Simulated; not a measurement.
This script makes a test of scalar relativity of ClNa with the program through its Python package.

The script, `x2c_clna.py`:
```python
import warnings

import dft as az
import numpy as np

GEOMETRY = """
Na   -0.98000    0.30090   -0.51210
Cl    1.00950   -0.36100    0.51610
"""

warnings.simplefilter("ignore", az.DeckWarning)

system = az.Crystal.molecule()
for line in GEOMETRY.strip().splitlines():
    symbol, *xyz = line.split()
    system = system.atom(symbol, [float(v) for v in xyz])

model = system.calculation().functional("pbe").forces()
sets = {"none": "cc-pVTZ", "scalar": "cc-pVTZ-DK"}
found = {kind: model.basis(gaussian=basis).pseudopotentials(relativity=kind).run(threads=1).report for kind, basis in sets.items()}
for kind, each in found.items():
    dipole = 4.803205 * np.linalg.norm(each["charge_distribution"]["dipole_moment_e_ang"])
    print(f"{kind:7s} E = {each['free_energy_ev']:.4f} eV  dipole {dipole:.3f} D  largest force component {np.abs(each['forces_ev_ang']).max():.4f} eV/A")
print(f"relativity lowers the total energy by {found['none']['free_energy_ev'] - found['scalar']['free_energy_ev']:.3f} eV")
```

What does scalar relativity change in the total energy and in the dipole?

The total moves by -44.5 eV, nearly all in the cores, and the dipole from 8.30 to 8.28 D.

The run itself:

```console
$ python x2c_clna.py
none    E = -16933.0924 eV  dipole 8.304 D  largest force component 0.2895 eV/A
scalar  E = -16977.5738 eV  dipole 8.284 D  largest force component 0.2854 eV/A
relativity lowers the total energy by 44.481 eV
```

Reading the output:
- Total energies depend on the basis set; only differences at equal settings carry meaning.
- The geometry is a force-field or estimated start, not a minimum of this method. The basis set changes with the Hamiltonian (a set recontracted for scalar relativity), and most of the change in the total lies in the cores.
- It ran for 3 s on 1 thread of Arm Neoverse V1, on a shared host, peak memory 0.18 GiB.
